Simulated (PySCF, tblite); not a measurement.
# C₃H₄: protonation, NMR shifts, part 3 of 3

tblite 0.8.0 and PySCF 2.14.0. Atoms count from 0. Earlier steps stand in the parts before.

## 17. Spectra of the species

The job: settings as JSON, then the geometry in Å.

```
{"job": {"kind": "pa", "geom": {"xc": "PBE0", "basis": "def2-SVP", "d3": "d3bj", "grid": 1}, "hess": 1, "level": {"xc": "wB97X", "basis": "def2-TZVP", "d3": "d3bj", "solvents": ["chloroform"]}, "spectra": true}, "charge": 0, "multiplicity": 1}
C      1.702203    -0.080405    -0.043925
C      0.498476    -0.022530     0.072616
C     -0.946302     0.046852     0.212493
H      2.770066    -0.131408    -0.147240
H     -1.417693     0.392207    -0.720733
H     -1.367507    -0.940339     0.458361
H     -1.232760     0.745302     1.014068
```

What it wrote:

```text
nmr C#CC +0: GIAO PBE0/pcSseg-1 NMR shielding, non-relativistic, gas phase
nmr C=[C+]C +1: GIAO PBE0/pcSseg-1 NMR shielding, non-relativistic, gas phase
```

It took 5.7 s on 1 thread of Intel Xeon Platinum 8259CL at 2.50GHz, shared host; peak memory 0.38 GiB.

This step only lists the spectra that were run on the species above.

## 18. Single point (C3H4): wB97X-D3(BJ)/6-31+G*

Geometry: PBE0-D3(BJ)/def2-SVP.

The job: settings as JSON, then the geometry in Å.

```
{"job": {"kind": "sp", "xc": "wB97X", "basis": "6-31+G*", "d3": "d3bj", "grid": 2}, "charge": 0, "multiplicity": 1}
C      1.702203    -0.080405    -0.043925
C      0.498476    -0.022530     0.072616
C     -0.946302     0.046852     0.212493
H      2.770066    -0.131408    -0.147240
H     -1.417693     0.392207    -0.720733
H     -1.367507    -0.940339     0.458361
H     -1.232760     0.745302     1.014068
```

What it wrote:

```text
coarse grid: 5744 points
cycle   1  E = -116.7219123472  dE =  2.828e-01  |g| = 2.332e-01  |ddm| = 6.725e+00
cycle   2  E = -116.7352732443  dE = -1.336e-02  |g| = 1.264e-01  |ddm| = 2.568e+00
cycle   3  E = -116.7388751001  dE = -3.602e-03  |g| = 4.746e-02  |ddm| = 2.136e-01
cycle   4  E = -116.7393659159  dE = -4.908e-04  |g| = 2.074e-02  |ddm| = 2.437e-01
cycle   5  E = -116.7394739310  dE = -1.080e-04  |g| = 2.052e-03  |ddm| = 1.110e-01
cycle   6  E = -116.7394753367  dE = -1.406e-06  |g| = 6.502e-04  |ddm| = 2.198e-02
final grid: 55112 points
cycle   7  E = -116.7109274543  dE = -1.122e-05  |g| = 1.585e-03  |ddm| = 1.366e-01
cycle   8  E = -116.7109280228  dE = -5.684e-07  |g| = 1.044e-03  |ddm| = 1.414e-02
cycle   9  E = -116.7109282780  dE = -2.553e-07  |g| = 2.666e-04  |ddm| = 2.439e-03
cycle  10  E = -116.7109282916  dE = -1.361e-08  |g| = 1.395e-04  |ddm| = 7.911e-04
cycle  11  E = -116.7109282967  dE = -5.104e-09  |g| = 1.319e-05  |ddm| = 3.769e-04
converged SCF energy = -116.7109282967
```

It took 1.3 s on 1 thread of Intel Xeon Platinum 8259CL at 2.50GHz, shared host; peak memory 0.38 GiB.

## 19. Single point (C3H5+): wB97X-D3(BJ)/6-31+G*

Geometry: PBE0-D3(BJ)/def2-SVP.

The job: settings as JSON, then the geometry in Å.

```
{"job": {"kind": "sp", "xc": "wB97X", "basis": "6-31+G*", "d3": "d3bj", "grid": 2}, "charge": 1, "multiplicity": 1}
C      1.709222     0.248472     0.110645
C      0.445721     0.087431     0.107413
C     -0.947940    -0.046208     0.137568
H      2.355981    -0.436902    -0.466714
H     -1.434244     0.157666    -0.831523
H     -1.292654    -0.967112     0.638392
H     -1.232642     0.801681     0.816492
H      2.188207     1.063692     0.680297
```

What it wrote:

```text
coarse grid: 6360 points
cycle   1  E = -116.9919962671  dE =  6.647e-01  |g| = 3.497e-01  |ddm| = 4.903e+00
cycle   2  E = -117.0118558184  dE = -1.986e-02  |g| = 3.046e-01  |ddm| = 4.089e+00
cycle   3  E = -117.0343736495  dE = -2.252e-02  |g| = 4.715e-02  |ddm| = 6.885e-01
cycle   4  E = -117.0350994597  dE = -7.258e-04  |g| = 1.814e-02  |ddm| = 3.370e-01
cycle   5  E = -117.0352111833  dE = -1.117e-04  |g| = 3.720e-03  |ddm| = 4.879e-02
cycle   6  E = -117.0352251424  dE = -1.396e-05  |g| = 1.579e-03  |ddm| = 1.841e-02
cycle   7  E = -117.0352267319  dE = -1.590e-06  |g| = 5.009e-04  |ddm| = 4.769e-03
final grid: 60488 points
cycle   8  E = -117.0059281559  dE = -1.124e-05  |g| = 1.572e-03  |ddm| = 5.404e-02
cycle   9  E = -117.0059288089  dE = -6.530e-07  |g| = 8.704e-04  |ddm| = 7.542e-03
cycle  10  E = -117.0059289984  dE = -1.895e-07  |g| = 1.360e-04  |ddm| = 1.864e-03
cycle  11  E = -117.0059290033  dE = -4.864e-09  |g| = 1.127e-04  |ddm| = 3.664e-04
cycle  12  E = -117.0059290065  dE = -3.193e-09  |g| = 1.010e-05  |ddm| = 1.667e-04
converged SCF energy = -117.0059290065
```

Run time: 1.4 s. Hardware: 1 thread of Intel Xeon Platinum 8259CL at 2.50GHz, shared host; peak memory 0.38 GiB.

## 20. Single point (C3H4): wB97X-D3(BJ)/6-31+G* in chloroform

Geometry: PBE0-D3(BJ)/def2-SVP.

The job: settings as JSON, then the geometry in Å.

```
{"job": {"kind": "sp", "xc": "wB97X", "basis": "6-31+G*", "d3": "d3bj", "grid": 2, "solvent": "chloroform"}, "charge": 0, "multiplicity": 1}
C      1.702203    -0.080405    -0.043925
C      0.498476    -0.022530     0.072616
C     -0.946302     0.046852     0.212493
H      2.770066    -0.131408    -0.147240
H     -1.417693     0.392207    -0.720733
H     -1.367507    -0.940339     0.458361
H     -1.232760     0.745302     1.014068
```

What it wrote:

```text
final grid: 55112 points
cycle   1  E = -116.7147036632  dE = -2.402e-04  |g| = 7.802e-03  |ddm| = 3.587e-01
cycle   2  E = -116.7147261598  dE = -2.250e-05  |g| = 4.050e-03  |ddm| = 1.213e-01
cycle   3  E = -116.7147310874  dE = -4.928e-06  |g| = 1.789e-03  |ddm| = 3.792e-02
cycle   4  E = -116.7147320895  dE = -1.002e-06  |g| = 7.557e-04  |ddm| = 2.002e-02
cycle   5  E = -116.7147323123  dE = -2.228e-07  |g| = 7.797e-05  |ddm| = 7.453e-03
cycle   6  E = -116.7147323152  dE = -2.939e-09  |g| = 2.623e-05  |ddm| = 1.044e-03
converged SCF energy = -116.7147323152
```

Wall time 1.3 s (1 thread of Intel Xeon Platinum 8259CL at 2.50GHz, shared host); peak memory 0.4 GiB.

## 21. Single point (C₃H₅+): wB97X-D3(BJ)/6-31+G* in chloroform

Geometry: PBE0-D3(BJ)/def2-SVP.

The job: settings as JSON, then the geometry in Å.

```
{"job": {"kind": "sp", "xc": "wB97X", "basis": "6-31+G*", "d3": "d3bj", "grid": 2, "solvent": "chloroform"}, "charge": 1, "multiplicity": 1}
C      1.709222     0.248472     0.110645
C      0.445721     0.087431     0.107413
C     -0.947940    -0.046208     0.137568
H      2.355981    -0.436902    -0.466714
H     -1.434244     0.157666    -0.831523
H     -1.292654    -0.967112     0.638392
H     -1.232642     0.801681     0.816492
H      2.188207     1.063692     0.680297
```

What it wrote:

```text
final grid: 60488 points
cycle   1  E = -117.0869563578  dE = -1.162e-04  |g| = 7.441e-03  |ddm| = 3.743e-01
cycle   2  E = -117.0869642145  dE = -7.857e-06  |g| = 5.996e-03  |ddm| = 9.903e-02
cycle   3  E = -117.0869734608  dE = -9.246e-06  |g| = 8.820e-04  |ddm| = 8.044e-03
cycle   4  E = -117.0869737811  dE = -3.202e-07  |g| = 2.131e-04  |ddm| = 1.250e-02
cycle   5  E = -117.0869738017  dE = -2.065e-08  |g| = 5.578e-05  |ddm| = 2.085e-03
cycle   6  E = -117.0869738036  dE = -1.871e-09  |g| = 2.110e-05  |ddm| = 3.174e-04
converged SCF energy = -117.0869738036
```

It took 1.5 s on 1 thread of Intel Xeon Platinum 8259CL at 2.50GHz, shared host; peak memory 0.43 GiB.

## 22. Protonation: wB97X-D3(BJ)/6-31+G*

This step combines the energies above: geometries from PBE0-D3(BJ)/def2-SVP, zero-point and thermal terms from PBE0-D3(BJ)/def2-SVP.

The job: settings as JSON, then the geometry in Å.

```
{"job": {"kind": "pa", "geom": {"xc": "PBE0", "basis": "def2-SVP", "d3": "d3bj", "grid": 1}, "hess": 1, "level": {"xc": "wB97X", "basis": "6-31+G*", "d3": "d3bj", "solvents": ["chloroform"]}}, "charge": 0, "multiplicity": 1}
C      1.702203    -0.080405    -0.043925
C      0.498476    -0.022530     0.072616
C     -0.946302     0.046852     0.212493
H      2.770066    -0.131408    -0.147240
H     -1.417693     0.392207    -0.720733
H     -1.367507    -0.940339     0.458361
H     -1.232760     0.745302     1.014068
```

Output (the driver's rows laid out field by field):

```text
protonation site by site, wB97X-D3(BJ)/6-31+G* // PBE0-D3(BJ)/def2-SVP

row 1
  formula                 C3H5
  charge                  1
  multiplicity            1
  smiles                  C=[C+]C
  kept                    yes
  pieces                  1
  point_group             Cs
  atom                    0
  element                 C
  electronic              774.52
  enthalpy                759.32
  free_energy             733.81
  solution                chloroform 936.61
  share_gas               1.0
  share_solution          chloroform 1.0
```

It took 5.8 s on 1 thread of Intel Xeon Platinum 8259CL at 2.50GHz, shared host; peak memory 0.43 GiB.

Energy given off on adding a proton (kJ/mol, gas phase, 298 K for the thermal columns):

```
site  product  electronic  enthalpy  free energy
  C0  C=[C+]C       774.5     759.3        733.8
```

Free energies in a continuum (kJ/mol, same sign; the bare proton is left unsolvated, so these are no solution acidities or basicities): chloroform: C0 936.6.

## 23. Single point (C₃H₄): r2SCAN/def2-TZVP

Geometry: PBE0-D3(BJ)/def2-SVP.

The job: settings as JSON, then the geometry in Å.

```
{"job": {"kind": "sp", "xc": "r2SCAN", "basis": "def2-TZVP", "grid": 3}, "charge": 0, "multiplicity": 1}
C      1.702203    -0.080405    -0.043925
C      0.498476    -0.022530     0.072616
C     -0.946302     0.046852     0.212493
H      2.770066    -0.131408    -0.147240
H     -1.417693     0.392207    -0.720733
H     -1.367507    -0.940339     0.458361
H     -1.232760     0.745302     1.014068
```

What it wrote:

```text
coarse grid: 25432 points
cycle   1  E = -116.5722588978  dE =  1.468e-01  |g| = 4.139e-01  |ddm| = 2.225e+00
cycle   2  E = -116.5626387164  dE =  9.620e-03  |g| = 4.501e-01  |ddm| = 7.643e-01
cycle   3  E = -116.6184755520  dE = -5.584e-02  |g| = 3.236e-02  |ddm| = 3.970e-01
cycle   4  E = -116.6183709157  dE =  1.046e-04  |g| = 3.956e-02  |ddm| = 4.952e-02
cycle   5  E = -116.6187786994  dE = -4.078e-04  |g| = 7.894e-03  |ddm| = 2.548e-02
cycle   6  E = -116.6187933970  dE = -1.470e-05  |g| = 2.017e-03  |ddm| = 8.324e-03
cycle   7  E = -116.6187943267  dE = -9.297e-07  |g| = 3.029e-04  |ddm| = 1.956e-03
final grid: 81592 points
cycle   8  E = -116.6195394750  dE = -2.550e-07  |g| = 3.891e-04  |ddm| = 5.226e-03
cycle   9  E = -116.6195392187  dE =  2.563e-07  |g| = 1.066e-03  |ddm| = 9.183e-04
cycle  10  E = -116.6195395135  dE = -2.948e-07  |g| = 8.031e-05  |ddm| = 5.897e-04
cycle  11  E = -116.6195395150  dE = -1.472e-09  |g| = 2.789e-05  |ddm| = 7.258e-05
converged SCF energy = -116.6195395150
```

Run time: 7.7 s. Hardware: 1 thread of Intel Xeon Platinum 8259CL at 2.50GHz, shared host; peak memory 0.47 GiB.

## 24. Single point (C₃H₅+): r2SCAN/def2-TZVP

Geometry: PBE0-D3(BJ)/def2-SVP.

The job: settings as JSON, then the geometry in Å.

```
{"job": {"kind": "sp", "xc": "r2SCAN", "basis": "def2-TZVP", "grid": 3}, "charge": 1, "multiplicity": 1}
C      1.709222     0.248472     0.110645
C      0.445721     0.087431     0.107413
C     -0.947940    -0.046208     0.137568
H      2.355981    -0.436902    -0.466714
H     -1.434244     0.157666    -0.831523
H     -1.292654    -0.967112     0.638392
H     -1.232642     0.801681     0.816492
H      2.188207     1.063692     0.680297
```

What it wrote:

```text
coarse grid: 27904 points
cycle   1  E = -116.8854724998  dE =  4.337e-01  |g| = 3.562e-01  |ddm| = 2.027e+00
cycle   2  E = -116.7948254729  dE =  9.065e-02  |g| = 6.894e-01  |ddm| = 6.670e-01
cycle   3  E = -116.9123381159  dE = -1.175e-01  |g| = 1.185e-01  |ddm| = 4.070e-01
cycle   4  E = -116.9161916500  dE = -3.854e-03  |g| = 3.503e-02  |ddm| = 9.575e-02
cycle   5  E = -116.9164985064  dE = -3.069e-04  |g| = 1.104e-02  |ddm| = 2.705e-02
cycle   6  E = -116.9165308539  dE = -3.235e-05  |g| = 1.727e-03  |ddm| = 8.893e-03
cycle   7  E = -116.9165317881  dE = -9.342e-07  |g| = 4.712e-04  |ddm| = 2.177e-03
final grid: 91400 points
cycle   8  E = -116.9173251917  dE = -1.276e-07  |g| = 7.660e-04  |ddm| = 3.584e-03
cycle   9  E = -116.9173245635  dE =  6.282e-07  |g| = 1.660e-03  |ddm| = 1.632e-03
cycle  10  E = -116.9173253695  dE = -8.060e-07  |g| = 2.256e-04  |ddm| = 1.036e-03
cycle  11  E = -116.9173253834  dE = -1.391e-08  |g| = 4.677e-05  |ddm| = 1.885e-04
cycle  12  E = -116.9173253840  dE = -5.828e-10  |g| = 8.065e-06  |ddm| = 2.898e-05
converged SCF energy = -116.9173253840
```

Run time: 11 s. Hardware: 1 thread of Intel Xeon Platinum 8259CL at 2.50GHz, shared host; peak memory 0.47 GiB.

## 25. Protonation: r2SCAN/def2-TZVP

This step combines the energies above: geometries from PBE0-D3(BJ)/def2-SVP, zero-point and thermal terms from PBE0-D3(BJ)/def2-SVP.

The job: settings as JSON, then the geometry in Å.

```
{"job": {"kind": "pa", "geom": {"xc": "PBE0", "basis": "def2-SVP", "d3": "d3bj", "grid": 1}, "hess": 1, "level": {"xc": "r2SCAN", "basis": "def2-TZVP", "grid": 3}}, "charge": 0, "multiplicity": 1}
C      1.702203    -0.080405    -0.043925
C      0.498476    -0.022530     0.072616
C     -0.946302     0.046852     0.212493
H      2.770066    -0.131408    -0.147240
H     -1.417693     0.392207    -0.720733
H     -1.367507    -0.940339     0.458361
H     -1.232760     0.745302     1.014068
```

Output (the driver's rows laid out field by field):

```text
protonation site by site, r2SCAN/def2-TZVP // PBE0-D3(BJ)/def2-SVP

row 1
  formula                 C3H5
  charge                  1
  multiplicity            1
  smiles                  C=[C+]C
  kept                    yes
  pieces                  1
  point_group             Cs
  atom                    0
  element                 C
  electronic              781.84
  enthalpy                766.63
  free_energy             741.12
  share_gas               1.0
```

It took 19 s on 1 thread of Intel Xeon Platinum 8259CL at 2.50GHz, shared host; peak memory 0.47 GiB.

Energy given off on adding a proton (kJ/mol, gas phase, 298 K for the thermal columns):

```
site  product  electronic  enthalpy  free energy
  C0  C=[C+]C       781.8     766.6        741.1
```

## 26. Outcome

What follows sums up all 3 parts.

| quantity | value |
| --- | --- |
| strongest single infrared mode (GFN2-xTB) | 3004 cm⁻¹, 25 km/mol |
| zero-point energy (GFN2-xTB) | 34.3 kcal/mol |
| point group | C3v |
| rotational constants (main isotopes) | 158.27, 8.54, 8.54 GHz |
| proton affinity (−ΔH), C0 (wB97X-D3(BJ)/def2-TZVP) | 762.6 kJ/mol |
| 13C shifts against TMS (PBE0/pcSseg-1) | 82.3, 73.5, 4.2 ppm |
| 1H shifts against TMS (PBE0/pcSseg-1, means over atoms taken as alike) | 1.83, 1.66 ppm |
| proton affinity (−ΔH), C0 (wB97X-D3(BJ)/6-31+G*) | 759.3 kJ/mol |
| proton affinity (−ΔH), C0 (r2SCAN/def2-TZVP) | 766.6 kJ/mol |

In words: All 15 modes are real, so the xTB geometry is a minimum. Unscaled tight-binding wavenumbers are off by several per cent, some by more. Its intensities can rank the bands wrongly. Over 2 steps the energy fell by 0.037 eV; of the close pairs, C0–H3 changed most, 1.049 to 1.074 Å (PBE0/def2-SVP). The proton affinity (−ΔH) at C0 is 762.6 kJ/mol at wB97X-D3(BJ)/def2-TZVP; zero-point and thermal terms move it by -15.2 kJ/mol from the electronic value. At PBE0/pcSseg-1: Shielding is most anisotropic at C1 (span 288 ppm, paramagnetic term -162 ppm).
